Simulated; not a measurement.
# Strength of the N–H bond: B2NH5 → B2NH4 + H

Species: B2NH5 `BNB`, singlet; B2NH4 `B[N]B`, doublet; H atom, doublet. 

Shapes, held fixed at every level: PBE0-D4/def2-TZVP. Programs: an electronic-structure code. The zero-point and thermal change to 298 K, harmonic and unscaled (PBE0-D4/def2-TZVP), is -35.4 kJ/mol.

(1) Estimate ΔH(298 K) of this reaction.

## Answers

(1) The highest level, CCSD(T)/CBS estimate, gives ΔH(298 K) = +433.5 kJ/mol; the levels span +397.1 to +433.5. The column of differences is taken from that level and isn't an error. No measured value is set beside it here. Open shells run unrestricted unless RO is named. The CBS estimate extrapolates MP2 from def2-TZVPP and def2-QZVPP and adds CCSD(T) − MP2 in the triple-zeta set, cores frozen. Core time is wall time times threads, on shared x86 and Arm servers, and rough.

```
                level                    kind  ΔH(298 K) (kJ/mol)  less CCSD(T)/CBS estimate core time (sum over the molecules)
     SPW92/def2-TZVPP                     LDA              +429.4                       -4.1                              2.5 s
   PBE0-D4/def2-TZVPP           global hybrid              +400.1                      -33.4                              5.1 s
r2SCAN0-D4/def2-TZVPP           global hybrid              +397.1                      -36.4                              8.6 s
   wB97X-V/def2-TZVPP  range-separated hybrid              +417.5                      -16.0                               13 s
   CCSD(T)/def2-TZVPP   coupled cluster or CI              +425.1                       -8.4                               71 s
      CCSD/def2-TZVPP   coupled cluster or CI              +423.4                      -10.1                                  –
 CCSD(T)/CBS estimate   coupled cluster or CI              +433.5                        0.0                            1.7 min
```

Timing: 17 of the runs behind this (inputs of 7 to 11 atoms) needed 0.4 s to 2.4 min of wall time each (median 3 s), on 2 to 4 threads of Intel Xeon Platinum 8488C (where recorded). Among them: PBE0-D4/def2-TZVPP single point (3 runs, 7 to 11 atoms), 0.85 to 2.6 s each on 2 to 4 threads; PBE0-D4/def2-TZVP vibrational analysis (2 runs, 7 to 8 atoms), 24 to 41 s each on 2 threads. This isn't a like-for-like benchmark. Some hosts were shared, and the program was a development build.
